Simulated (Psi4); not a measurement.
# FNO-MP3/heavy-aug-cc-pVTZ (fitted SCF) run of [SiH5]− (SMILES [H][Si-]([H])([H])([H])[H])

Aim: the energy difference between two shapes of [SiH5]− at FNO-MP3/heavy-aug-cc-pVTZ (fitted SCF), from 2 runs. 

The calculation is run with Psi4 1.11.

8 further runs of the same task are left out: 2 that didn't finish, 6 set aside as unsound or not needed.

**1. Starting point**

[SiH5]−: 6 atoms, total charge -1, spin state singlet. As SMILES, `[H][Si-]([H])([H])([H])[H]`. The coordinates come from a GFN2-xTB relaxation.

Bond lengths: Si1–H2 1.639 Å, Si1–H3 1.644 Å, Si1–H4 1.491 Å, Si1–H5 1.491 Å, Si1–H6 1.491 Å. Angles: H2–Si1–H3 179.9°, H2–Si1–H4 90.0°, H2–Si1–H5 90.0°, H2–Si1–H6 90.1°, H3–Si1–H4 89.9°, H3–Si1–H5 90.0°, H3–Si1–H6 90.0°, H4–Si1–H5 120.1°, H4–Si1–H6 120.0°, H5–Si1–H6 120.0°.

**2. The energy at FNO-MP3/heavy-aug-cc-pVTZ (fitted SCF)**

Contents of job.in:

```
memory 1.6 GB

molecule {
  -1 1
  Si    -0.000240     0.000230     0.001470
  H     -0.019890    -0.007790     1.639910
  H      0.021790     0.007860    -1.642440
  H      1.490630     0.011850     0.019200
  H     -0.757550     1.285100    -0.002620
  H     -0.734730    -1.297250    -0.015520
  symmetry c1
}

set {
  reference   rhf
  scf_type    df
  freeze_core true
  mp_type     conv
}

e_tot, wfn = energy('fno-mp3/heavy-aug-cc-pVTZ', return_wfn=True)
print_variables()
```

Command:

```
$ psi4 -i job.in -o job.out -n 1
```

job.out:

```text
[...]
  Running in c1 symmetry.
[...]
  Nuclear repulsion =   26.139781458618401
[...]
  Multiplicity = 1
[...]
  Nalpha       = 10
  Nbeta        = 10
[...]
    Number of basis functions: 120
[...]
   @DF-RHF iter   1:  -291.72212949547395   -4.03585e-01   1.86015e-03 ADIIS/DIIS
[...]
   @DF-RHF iter   9:  -291.76974076008253   -1.43132e-10   4.45810e-09 DIIS
[...]
    Orbital Energies [Eh]
    ---------------------
    Doubly Occupied:
       1A    -68.559748     2A     -5.899999     3A     -4.007748
       4A     -4.007742     5A     -4.005846     6A     -0.503856
       7A     -0.273221     8A     -0.273137     9A     -0.245801
      10A     -0.092226
[...]
  @DF-RHF Final Energy:  -291.76974076008253
   => Energetics <=
    Nuclear Repulsion Energy =             26.1397814586184012
    One-Electron Energy =                -460.0803934243786557
    Two-Electron Energy =                 142.1708712056776847
    Total Energy =                       -291.7697407600825272
[...]
 Multipole Moments:
 ------------------------------------------------------------------------------------
     Multipole            Electronic (a.u.)      Nuclear  (a.u.)        Total (a.u.)
 ------------------------------------------------------------------------------------
 L = 1.  Multiply by 2.5417464519 to convert [e a0] to [Debye]
 Dipole X            :         -0.0023060            0.0011509           -0.0011551
 Dipole Y            :          0.0015018           -0.0010953            0.0004065
 Dipole Z            :          0.0213889           -0.0070006            0.0143883
 Magnitude           :                                                    0.0144403
[...]
      * MP2 total energy:                   -291.955253771261
[...]
      * MP2 total energy:                   -291.955253771261
[...]
      * MP3 total energy:                   -291.985263693315
[...]
```

Run time: 32 s. Hardware: 1 thread of Intel Xeon Platinum 8259CL at 2.50GHz (Skylake/Cascade Lake), shared host; peak memory 1.6 GiB.

**3. The distorted shape, same level**

Contents of job.json:

```json
{
 "schema_name": "qcschema_input",
 "schema_version": 1,
 "molecule": {
  "schema_name": "qcschema_molecule",
  "schema_version": 2,
  "symbols": ["Si", "H", "H", "H", "H", "H"],
  "geometry": [0.03983543, -0.04065746, 0.00331836, -0.04265301, -0.06445856, 3.15396802, 0.04721859, 0.06547334, -3.13640491, 2.77803913, 0.08296276, -0.02790559, -1.48387153, 2.51613821, 0.00275333, -1.45089581, -2.46428224, -0.00457503],
  "molecular_charge": -1,
  "molecular_multiplicity": 1,
  "fix_symmetry": "c1"
 },
 "driver": "energy",
 "model": {
  "method": "fno-mp3",
  "basis": "heavy-aug-cc-pVTZ"
 },
 "keywords": {
  "reference": "rhf",
  "scf_type": "df",
  "freeze_core": true,
  "mp_type": "conv"
 }
}
```

Command:

```
$ psi4 --qcschema job.json -n 1 --memory 1600MB
```

stdout:

```text
[...]
  Running in c1 symmetry.
[...]
  Nuclear repulsion =   25.808461966584211
[...]
  Multiplicity = 1
[...]
  Nalpha       = 10
  Nbeta        = 10
[...]
    Number of basis functions: 120
[...]
   @DF-RHF iter   1:  -291.72090658390181   -4.39624e-01   1.82184e-03 ADIIS/DIIS
[...]
   @DF-RHF iter   9:  -291.76739959736545   -1.53420e-10   6.11673e-09 DIIS
[...]
    Orbital Energies [Eh]
    ---------------------
    Doubly Occupied:
       1A    -68.569039     2A     -5.907922     3A     -4.015785
       4A     -4.015551     5A     -4.013818     6A     -0.501895
       7A     -0.284094     8A     -0.260523     9A     -0.243515
      10A     -0.093702
[...]
  @DF-RHF Final Energy:  -291.76739959736545
   => Energetics <=
    Nuclear Repulsion Energy =             25.8084619665842112
    One-Electron Energy =                -459.3400357660581790
    Two-Electron Energy =                 141.7641742021085065
    Total Energy =                       -291.7673995973654542
[...]
 Multipole Moments:
 ------------------------------------------------------------------------------------
     Multipole            Electronic (a.u.)      Nuclear  (a.u.)        Total (a.u.)
 ------------------------------------------------------------------------------------
 L = 1.  Multiply by 2.5417464519 to convert [e a0] to [Debye]
 Dipole X            :          0.2959724           -0.1475695            0.1484030
 Dipole Y            :         -0.2734591            0.1424373           -0.1310218
 Dipole Z            :          0.0158718           -0.0120781            0.0037938
 Magnitude           :                                                    0.1980014
[...]
      * MP2 total energy:                   -291.952787715038
[...]
      * MP2 total energy:                   -291.952787715038
[...]
      * MP3 total energy:                   -291.982955405291
[...]
```

The result, in JSON:

```text
{
 "driver": "energy",
 "model": {
  "method": "fno-mp3",
  "basis": "heavy-aug-cc-pVTZ"
 },
 "success": true,
 "return_result": -291.9829554052913,
 "properties": {
  "calcinfo_nbasis": 120,
  "calcinfo_nmo": 120,
  "calcinfo_nalpha": 10,
  "calcinfo_nbeta": 10,
  "calcinfo_natom": 6,
  "nuclear_repulsion_energy": 25.80846196658421,
  "return_energy": -291.9829554052913,
  "scf_one_electron_energy": -459.3400357660582,
  "scf_two_electron_energy": 141.7641742021085,
  "scf_dipole_moment": [0.1484029831478969, -0.13102184681660256, 0.0037937545830123483],
  "scf_total_energy": -291.76739959736545,
  "scf_iterations": 9,
  "mp2_same_spin_correlation_energy": -0.020998496247885603,
  "mp2_opposite_spin_correlation_energy": -0.16438962142428706,
  "mp2_singles_energy": 0.0,
  "mp2_doubles_energy": -0.18538811767217267,
  "mp2_correlation_energy": -0.18538811767217267,
  "mp2_total_energy": -291.95278771503763
 }
}
```

It took 31 s on 1 thread of Intel Xeon Platinum 8259CL at 2.50GHz (Skylake/Cascade Lake), shared host; peak memory 1.6 GiB.

**4. Results**

Level: FNO-MP3/heavy-aug-cc-pVTZ (fitted SCF), 5 core orbitals frozen.

| quantity | value |
| --- | --- |
| first shape: total energy | -291.98526 Eh |
| first shape: HOMO energy (Hartree–Fock orbitals) | -2.51 eV |
| first shape: LUMO energy (Hartree–Fock orbitals) | 5.19 eV |
| first shape: HOMO–LUMO gap (to an unbound level, set by the basis) | 7.70 eV |
| first shape: correlation energy (5 core orbitals frozen) | -215.5 mEh |
| distorted shape: total energy | -291.98296 Eh |
| distorted shape: HOMO energy (Hartree–Fock orbitals) | -2.55 eV |
| distorted shape: LUMO energy (Hartree–Fock orbitals) | 5.18 eV |
| distorted shape: HOMO–LUMO gap (to an unbound level, set by the basis) | 7.73 eV |
| distorted shape: correlation energy (5 core orbitals frozen) | -215.6 mEh |
| energy change with the atoms displaced | 0.063 eV |

With the atoms displaced the energy rises by 0.06 eV (1.4 kcal/mol). The first shape isn't relaxed at this level, so the change isn't measured from a minimum.
